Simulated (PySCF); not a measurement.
Method: PBE-D3(BJ)/def2-TZVP // PBE0-D3(BJ)/def2-TZVP (PySCF). Isolated molecules, 0 K electronic values unless said otherwise. One relaxed conformer stands for a flexible species; it need not be the lowest. Excitations are Tamm–Dancoff values on a coarser integration grid. The basis has no diffuse functions, so Rydberg states are missing or too high.

Reference species (SMILES): `C=CCC` (C–C–C–C torsion 120°) (neutral, multiplicity 1).

The brightest of the four lowest singlets (TDA) is 6.99 eV. The LUMO is -0.65 eV, the HOMO is -6.25 eV and the HOMO–LUMO gap is 5.60 eV.

Changed species: `CC(C)=C`.

**Question.** What does the change do to the brightest of the four lowest singlets (TDA), LUMO, HOMO and HOMO–LUMO gap?

**Answer.** the brightest of the four lowest singlets (TDA) goes up by 0.50 eV, to 7.49 eV; the LUMO rises by 0.18 eV, to -0.47 eV; the HOMO rises by 0.32 eV, to -5.93 eV; the HOMO–LUMO gap falls by 0.14 eV, to 5.46 eV.
